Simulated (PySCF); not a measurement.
Gas-phase reaction: 2 HCl + 2 C₃H₅ (allyl) ⇌ t-C₂H₂Cl₂ + C₄H₁₀ (isobutane)

Method: PySCF energies (xtb for GFN2) plus ideal-gas RRHO corrections (1 bar). † marks an energy on the PBE0/def2-TZVP geometry and frequencies; other levels use their own. Open shells (unrestricted): C₃H₅ (allyl) (multiplicity 2); the rest are closed-shell singlets. GFN2 has no spin-polarisation term. B3LYP is the form with VWN-RPA correlation.

GFN2-xTB gives ΔH°(298 K) = -453 kJ.

Question: What do r2SCAN/def2-TZVP†, B3LYP/def2-TZVP†, ωB97X-V/def2-TZVP† give?

Answer: r2SCAN/def2-TZVP†: -251 kJ; B3LYP/def2-TZVP†: -232 kJ; ωB97X-V/def2-TZVP†: -301 kJ. For scale, ΔH°(298 K) is -453 kJ at this level, -293 kJ at ωB97M-V/def2-TZVP†, and runs from -453 to -102 kJ over the 18 levels computed († marks an energy on the PBE0/def2-TZVP geometry).
